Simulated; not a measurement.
Results of PBEsol (plane waves, PAW) for bcc Fe.

Run with plane-wave cutoff 520 eV, 32×32×32 k mesh, Fermi–Dirac smearing 0.044 eV (set by the program), spin-polarised with parallel moments, scalar-relativistic PAW data made under PBE.

Computed at the level's own relaxed cell.

Hill averages of the elastic tensor: K = 227.9 GPa, G = 107.1 GPa. Volume 10.831 Å³/atom, mean atomic mass 55.845 u.

**Question.** Work out the density, the sound velocities of a polycrystal and the elastic Debye temperature, and Pugh's ratio at this level.

**Answer.** ρ = 1.66054 × 55.845/10.831 = 8.562 g/cm³. v_l = √[(K + 4G/3)/ρ] = 6.580 km/s and v_t = √(G/ρ) = 3.537 km/s. The mean follows from 3/v_m³ = 1/v_l³ + 2/v_t³: v_m = 3.949 km/s. Θ_D = (ħ/k_B) v_m (6π²/V)^(1/3) = 76.38 K Å s/km × 3.949 × 1.7617 Å⁻¹ = 531 K, counting all atoms of the cell. K/G = 2.13, to be set beside Pugh's rough bound of 1.75 between brittle and ductile metals.

The program is a quantum-chemistry and plane-wave code.
